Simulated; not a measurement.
Input file for the program: R-CCSD(T)/aug-cc-pVDZ on CH5N (SMILES CN) with ghost functions, monomers drawn apart or pushed together.

Input:
```yaml
crystal:
  periodic: [false, false, false]
  atoms:
    - {symbol: C, position_ang: [0.42266920, -0.08409219, -0.17174038]}
    - {symbol: N, position_ang: [-0.56392928, 0.64091677, 0.62844889]}
    - {symbol: H, position_ang: [0.01573767, -1.05905078, -0.44483626]}
    - {symbol: H, position_ang: [1.31075178, -0.26230605, 0.43577258]}
    - {symbol: H, position_ang: [0.73302948, 0.42346912, -1.09424791]}
    - {symbol: H, position_ang: [-1.41733207, 0.79590041, 0.10579976]}
    - {symbol: H, position_ang: [-0.21135666, 1.55009867, 0.90148183]}
basis:
  gaussian:
    orbitals: aug-cc-pVDZ
    ghost_atoms:
      - {symbol: Se, position_ang: [-0.32117851, -0.52694308, 3.18888723]}
      - {symbol: H, position_ang: [-0.77694117, -1.55373232, 2.24743199]}
      - {symbol: H, position_ang: [-0.19532229, -1.51865535, 4.27813423]}
magnetization: {spin_polarized: false}
correlation: {method: ccsd_t, electrons: outside_noble_gas}
scf: {lower_state_search: off}
```

Program output:

```
WARN dft: RAYON_NUM_THREADS=1 ignored (pool sized by the plan → 1); use --threads N
Functional definition: HF
these checks for a lower state are left out or cut short: stability, starts, cluster_reference, orbital_swaps, neighbouring_geometries, increment
integrals: 0.34 GiB planned
1257 factors; integrals over basis functions are off by at most 8.5e-4 eV
mean field: 0.31 GiB planned
mean field evaluation 1: about -2588.9610 eV, gradient 3.2e1 eV
mean field evaluation 2: about -2588.9612 eV, gradient 3.2e1 eV
mean field evaluation 4: about -2591.3441 eV, gradient 2.6e0 eV
mean field evaluation 8: about -2591.3684 eV, gradient 1.5e-1 eV
mean field -2591.36851505 eV, -95.2310364355 hartree, gradient 2.3e-6 eV, S^2 0.000000; 0 other end points of the search recorded, 0 dependent functions left out
2 core orbitals not correlated
reference -2591.36851505 eV, -95.2310364355 hartree; 7, 7 occupied and 136, 136 virtual orbitals, 1257 factors
second order -9.33607146 eV of doubles, -0.00000000 eV of singles
coupled cluster: 0.99 GiB planned
cycle   1  -9.84830070 eV  change   -5.1e-1 eV  update   6.0e-2
cycle   2  -10.09321307 eV  change   -2.4e-1 eV  update   1.8e-2
cycle   3  -10.13465484 eV  change   -4.1e-2 eV  update   7.0e-3
cycle   4  -10.13410514 eV  change    5.5e-4 eV  update   1.8e-3
cycle   5  -10.13419902 eV  change   -9.4e-5 eV  update   6.9e-4
cycle   6  -10.13427420 eV  change   -7.5e-5 eV  update   2.4e-4
cycle   7  -10.13419918 eV  change    7.5e-5 eV  update   9.4e-5
cycle   8  -10.13418376 eV  change    1.5e-5 eV  update   3.7e-5
cycle   9  -10.13418331 eV  change    4.5e-7 eV  update   1.4e-5
perturbative correction -0.29161331 eV, -0.0107165913 hartree
Total energy: -2601.79431166 eV, -95.6141773941 hartree
Checks for a lower state left out: stability, starts, cluster_reference, orbital_swaps, neighbouring_geometries, increment
```

The run converged.

Cost: roughly 10 core-seconds.
